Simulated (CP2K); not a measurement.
**A workflow on C3H6 (cyclopropane)**

Aim: a structure relaxation (GFN2-xTB), then vibrational wavenumbers of C3H6 (cyclopropane). 

The results are computed with CP2K 2026.2.

2 further runs of the same task are left out: 2 set aside as unsound or not needed.

## (1) The system as given

The species is C3H6 (9 atoms), meant as a singlet with charge 0. SMILES: `C1CC1`. Geometry: relaxed at PBE0-D4/def2-TZVP. The run starts from this shape.

Bond lengths: C1–C2 1.497 Å, C1–C3 1.497 Å, C2–C3 1.497 Å, C1–H4 1.083 Å, C1–H5 1.083 Å, C2–H6 1.083 Å, C2–H7 1.083 Å, C3–H8 1.083 Å, C3–H9 1.083 Å. Some angles: C1–C2–C3 60.0°, C2–C1–C3 60.0°, C1–C3–C2 60.0°, C1–C2–H6 118.0°, C1–C2–H7 118.0°, C3–C2–H6 118.0°, C3–C2–H7 118.0°, C2–C1–H4 118.0°, C2–C1–H5 118.0°, C3–C1–H4 118.0°.

## (2) A geometry optimisation at GFN2-xTB (run 1)

The input, molecule.xyz:

```xyz
9

C     -0.517900     0.019300    -0.686000
C      0.732100     0.469600     0.003900
C     -0.184700    -0.504300     0.676400
H     -1.333400     0.726200    -0.773800
H     -0.419800    -0.654400    -1.528000
H      0.766100     1.482700     0.384900
H      1.679800     0.102000    -0.369100
H      0.140000    -1.533900     0.760300
H     -0.773700    -0.153400     1.514500
```

The input, calc.inp:

```
&FORCE_EVAL
  METHOD QS
  &DFT
    CHARGE 0
    MULTIPLICITY 1
    &QS
      METHOD XTB
      EPS_DEFAULT 1.0E-10
      &XTB
        GFN_TYPE TBLITE
        &TBLITE
          METHOD GFN2
        &END
        CHECK_ATOMIC_CHARGES F
      &END
    &END
    &POISSON
      PERIODIC NONE
      POISSON_SOLVER ANALYTIC
    &END
    &SCF
      SCF_GUESS ATOMIC
      EPS_SCF 1.0E-07
      MAX_SCF 150
      ADDED_MOS 2
      &DIAGONALIZATION
        ALGORITHM STANDARD
      &END
      &MIXING
        METHOD DIRECT_P_MIXING
        ALPHA 0.4
      &END
    &END
    &PRINT
      &MOMENTS
        PERIODIC F
        REFERENCE COM
        MAX_MOMENT 1
      &END
      &MULLIKEN OFF
      &END
      &HIRSHFELD OFF
      &END
    &END
  &END
  &SUBSYS
    &CELL
      ABC [angstrom] 15 15 15
      PERIODIC NONE
    &END
    &TOPOLOGY
      COORD_FILE_NAME molecule.xyz
      COORD_FILE_FORMAT XYZ
      &CENTER_COORDINATES
      &END
    &END
  &END
&END

&MOTION
  &GEO_OPT
    OPTIMIZER LBFGS
    MAX_ITER 100
    MAX_FORCE 1.0E-04
    RMS_FORCE 6.7E-05
  &END
  &PRINT
    &TRAJECTORY
      &EACH
        GEO_OPT 1
      &END
    &END
    &FORCES ON
      &EACH
        GEO_OPT 1
      &END
    &END
    &RESTART OFF
    &END
    &RESTART_HISTORY OFF
    &END
  &END
&END

&GLOBAL
  PROJECT calc
  RUN_TYPE GEO_OPT
  PRINT_LEVEL LOW
&END
```

Launch:

```bash
$ OMP_NUM_THREADS=1 cp2k.psmp -i calc.inp > calc.out 2>&1
```

Standard output, shortened:

```text
CP2K| version string:                                       CP2K version 2026.2
[...]
 GLOBAL| Method name                                                        CP2K
[...]
 GLOBAL| Run type                                                        GEO_OPT
[...]
                             - Atoms:                                          9
[...]
                             - Spherical basis functions:                     18
[...]
 Number of electrons:                                                         18
[...]
  *** SCF run converged in     8 steps ***
[...]
 ENERGY| Total FORCE_EVAL ( QS ) energy [hartree]             -9.448101552869586
[...]
 OPT| Step number                                                              1
[...]
 OPT| Total energy [hartree]                                       -9.4481545353
[...]
 OPT| Step number                                                              5
[...]
 OPT| Total energy [hartree]                                       -9.4481903107
[...]
 OPT| Step number                                                              6
[...]
 OPT| Total energy [hartree]                                       -9.4481909837
[...]
 ***                    GEOMETRY OPTIMIZATION COMPLETED                      ***
[...]
  *** SCF run converged in     1 steps ***
[...]
  Fermi energy:                                                -0.07874185648466
[...]
 TB_DIPOLE| Moment [Debye]          0.00000374      -0.00003851      -0.00001677
 TB_DIPOLE| Derivative [a.u.]       0.00000000       0.00000000       0.00000000
 ENERGY| Total FORCE_EVAL ( QS ) energy [hartree]             -9.448190983707500
[...]
```

It took 0.36 s on 1 thread of Arm Neoverse V2, shared host.

Steps, from the record of the run:

```csv
step,energy from the first frame kept (eV),largest force (eV/Å)
1,0.0000,0.1455
2,-0.0006,0.0319
3,-0.0007,0.0267
4,-0.0010,0.0295
5,-0.0010,0.0330
6,-0.0010,0.0037
7,-0.0010,0.0037
```

After the run. Bond lengths: C1–C2 1.496 Å, C1–C3 1.496 Å, C2–C3 1.496 Å, C1–H4 1.079 Å, C1–H5 1.079 Å, C2–H6 1.079 Å, C2–H7 1.079 Å, C3–H8 1.079 Å, C3–H9 1.079 Å. Some angles: C1–C2–C3 60.0°, C2–C1–C3 60.0°, C1–C3–C2 60.0°, C1–C2–H6 118.3°, C1–C2–H7 118.3°, C3–C2–H6 118.3°, C3–C2–H7 118.3°, C2–C1–H4 118.3°, C2–C1–H5 118.3°, C3–C1–H4 118.3°.

## (3) Vibrational wavenumbers at GFN2-xTB (run 2)

The input, molecule.xyz:

```xyz
9

C      6.809114     7.544875     6.821067
C      8.058556     7.995039     7.510692
C      7.142228     7.021466     8.182851
H      5.994589     8.246876     6.727399
H      6.901539     6.876327     5.978759
H      8.099176     9.005152     7.888950
H      9.006175     7.634574     7.140387
H      7.462673     5.994691     8.272547
H      6.555649     7.365200     9.021198
```

The input, calc.py:

```python
import numpy as np
from ase.io import read
from ase.calculators.cp2k import CP2K
from ase.vibrations import Vibrations
from ase.thermochemistry import IdealGasThermo

atoms = read("molecule.xyz")
atoms.set_cell([15.0, 15.0, 15.0])
atoms.center()
inp = """
&FORCE_EVAL
  METHOD QUICKSTEP
  &DFT
    CHARGE 0
    MULTIPLICITY 1
    &QS
      METHOD XTB
      EPS_DEFAULT 1.0E-10
      &XTB
        GFN_TYPE TBLITE
        &TBLITE
          METHOD GFN2
        &END TBLITE
        CHECK_ATOMIC_CHARGES F
      &END XTB
    &END QS
    &POISSON
      PERIODIC NONE
      POISSON_SOLVER ANALYTIC
    &END POISSON
    &SCF
      SCF_GUESS ATOMIC
      EPS_SCF 1.0E-08
      MAX_SCF 150
      ADDED_MOS 2
      &DIAGONALIZATION
        ALGORITHM STANDARD
      &END DIAGONALIZATION
      &MIXING
        METHOD DIRECT_P_MIXING
        ALPHA 0.4
      &END MIXING
    &END SCF
    &PRINT
      &MOMENTS
        PERIODIC F
        REFERENCE COM
        MAX_MOMENT 1
      &END MOMENTS
      &MULLIKEN OFF
      &END MULLIKEN
      &HIRSHFELD OFF
      &END HIRSHFELD
    &END PRINT
  &END DFT
  &SUBSYS
  &END SUBSYS
&END FORCE_EVAL
"""
calc = CP2K(command="cp2k.psmp -s", label="qs", inp=inp, basis_set=None, basis_set_file=None, potential_file=None, pseudo_potential=None, xc=None, cutoff=None, max_scf=None, charge=None, uks=False,
            force_eval_method=None, print_level="LOW", poisson_solver=None, stress_tensor=False)
atoms.calc = calc
energy = atoms.get_potential_energy()
print(f"energy {energy:.6f} eV")
vib = Vibrations(atoms, delta=0.005)
vib.run()
vib.summary()
modes = vib.get_energies()[-21:]
thermo = IdealGasThermo(vib_energies=modes, potentialenergy=energy, atoms=atoms, geometry="nonlinear", symmetrynumber=6, spin=0, ignore_imag_modes=True)
thermo.get_gibbs_energy(temperature=200, pressure=101325.0)
```

Launch:

```bash
$ OMP_NUM_THREADS=1 python calc.py
```

Standard output:

```text
energy -257.098352 eV
---------------------
  #    meV     cm^-1
---------------------
  0    1.2i      9.5i
  1    1.1i      8.9i
  2    0.7i      5.9i
  3    0.0       0.1
  4    0.0       0.1
  5    0.0       0.3
  6   95.4     769.8
  7   95.4     769.8
  8  105.6     851.4
  9  121.4     979.5
 10  121.4     979.5
 11  133.2    1074.7
 12  133.7    1078.4
 13  133.7    1078.5
 14  138.7    1118.4
 15  144.7    1167.3
 16  144.7    1167.3
 17  161.6    1303.2
 18  179.2    1445.3
 19  179.2    1445.3
 20  186.4    1503.1
 21  383.1    3089.7
 22  383.2    3090.5
 23  383.2    3090.6
 24  383.2    3091.1
 25  383.3    3091.2
 26  386.6    3118.1
---------------------
Zero-point energy: 2.189 eV
Enthalpy components at T = 200.00 K:
===============================
Enthalpy components at T = 200.00 K:
===============================
E_pot               -257.098 eV
E_ZPE                  2.188 eV
Cv_trans (0->T)        0.026 eV
Cv_rot (0->T)          0.026 eV
Cv_vib (0->T)          0.002 eV
-------------------------------
U                   -254.857 eV
===============================
(C_v -> C_p)           0.017 eV
-------------------------------
H                   -254.839 eV
===============================

Entropy components at T = 200.00 K and P = 101325.0 Pa:
=================================================
{"":15s}{"S":13s}     {"T*S:13s}
S_trans (1 bar)    0.0015256 eV/K        0.305 eV
S_rot              0.0007321 eV/K        0.146 eV
S_elec             0.0000000 eV/K        0.000 eV
S_vib              0.0000088 eV/K        0.002 eV
S (1 bar -> P)    -0.0000011 eV/K       -0.000 eV
-------------------------------------------------
S                  0.0022653 eV/K        0.453 eV
=================================================

Free energy components at T = 200.00 K and P = 101325.0 Pa:
=======================
    H       -254.839 eV
 -T*S         -0.453 eV
-----------------------
    G       -255.292 eV
=======================
```

qs.out, shortened:

```text
CP2K| version string:                                       CP2K version 2026.2
[...]
 GLOBAL| Method name                                                        CP2K
[...]
 GLOBAL| Run type                                                   ENERGY_FORCE
[...]
 *** WARNING in qs_kind_types.F:2330 :: Information provided in the input ***
 *** file regarding BASIS for KIND <C> will be ignored!                   ***
 *** WARNING in qs_kind_types.F:2330 :: Information provided in the input ***
 *** file regarding BASIS for KIND <H> will be ignored!                   ***
[...]
                             - Atoms:                                          9
[...]
                             - Spherical basis functions:                     18
[...]
 Number of electrons:                                                         18
[...]
  *** SCF run converged in     9 steps ***
[...]
 ENERGY| Total FORCE_EVAL ( QS ) energy [hartree]             -9.448190983658414
[...]
  *** SCF run converged in    11 steps ***
[...]
  Fermi energy:                                                -0.08026703396477
[...]
 TB_DIPOLE| Moment [Debye]          0.00440873      -0.00068517       0.00000982
 TB_DIPOLE| Derivative [a.u.]       0.00000000       0.00000000       0.00000000
 ENERGY| Total FORCE_EVAL ( QS ) energy [hartree]             -9.448164108205576
[...]
```

Wall time 2.2 s (1 thread of Arm Neoverse V2, shared host).

## (4) Results

```
                                                               quantity             value
                               run 1, GFN2-xTB: total energy at the end       -9.44819 Eh
             run 1, GFN2-xTB: dipole moment (from atomic charges alone)            0.00 D
                            run 2, GFN2-xTB: lowest harmonic wavenumber          770 cm⁻¹
                           run 2, GFN2-xTB: highest harmonic wavenumber         3118 cm⁻¹
                                     run 2, GFN2-xTB: zero-point energy      211.1 kJ/mol
run 2, GFN2-xTB: ideal-gas entropy at 200 K (symmetry number 6 as used)  52.2 cal/(mol K)
```

In words: The optimisation (run 1, GFN2-xTB) took 6 steps and changed the energy by -0.002 eV. All 21 modes (run 2, GFN2-xTB) are real, so the shape is a minimum at this level.
